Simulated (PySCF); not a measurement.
Isomers of C3H8N2, one GFN2-xTB conformer each. Single-point energies are computed at PBE0/pcSseg-1 (PySCF, gas phase, no added dispersion term), electronic only.

Question: Rank them by PBE0/pcSseg-1 energy, lowest first (kcal/mol).
A. `[CH3:1][C:2]([CH3:3])=[N:4][NH2:5]` with C2–N4–N5–H -25° and -157°
B. `[CH3:1]/[CH:2]=[N:3]\[NH:4][CH3:5]` with C2–N3–N4–C5 162°
C. `[CH2:1]1[CH2:2][NH:3][NH:4][CH2:5]1` with C5–C1–C2–N3 12°, C1–C2–N3–N4 -30°, C2–N3–N4–C5 37°, N3–N4–C5–C1 -29°
D. `[NH2:1][NH:2][CH:3]1[CH2:4][CH2:5]1` with H–N1–N2–C3 -77° and 41°, N1–N2–C3–C4 -149°
E. `[H]/[N:5]=[CH:4]/[C@@H:2]([CH3:1])[NH2:3]` with C1–C2–N3–H 179° and 63°, C1–C2–C4–N5 -121°

Answer: E (0.0), A (8.7), C (12.5), B (16.8), D (31.9).

As drawn, the lowest has a C=N bond, which the highest lacks; the highest has a three-membered ring and an N–N linkage, which the lowest lacks. GFN2-xTB itself gives, in the same order: 9.0, 5.2, 0.0, 7.2, 24.8. GFN2-xTB puts C1CNNC1 lowest instead; measured from each level's own lowest isomer, the values differ by up to 12.5 kcal/mol (C1CNNC1: 0.0 against 12.5).

Q: Which frontier levels, dipoles and rotational constants go with these structures?

A: 
| SMILES | HOMO (eV, PBE0/pcSseg-1) | LUMO (eV) | dipole (D) | A, B, C (MHz) |
| --- | --- | --- | --- | --- |
| [H]/N=C/[C@@H](C)N | -6.80 | -0.01 | 2.22 | 7874, 4193, 3112 |
| CC(C)=NN | -6.21 | 0.89 | 2.07 | 8437, 4050, 2840 |
| C1CNNC1 | -6.86 | 1.18 | 1.98 | 7114, 7096, 4075 |
| C/C=N\NC | -6.03 | 0.71 | 2.00 | 15883, 2799, 2476 |
| NNC1CC1 | -6.46 | 1.53 | 1.86 | 12956, 3363, 3018 |

Cost: 5 timed runs behind this (PBE0/pcSseg-1 NMR shielding; inputs of 13 atoms) needed 7.5 to 37 s of wall time each (median 25 s), on one thread of Arm Neoverse V2 (where recorded). Some hosts were shared, so the times are rough.
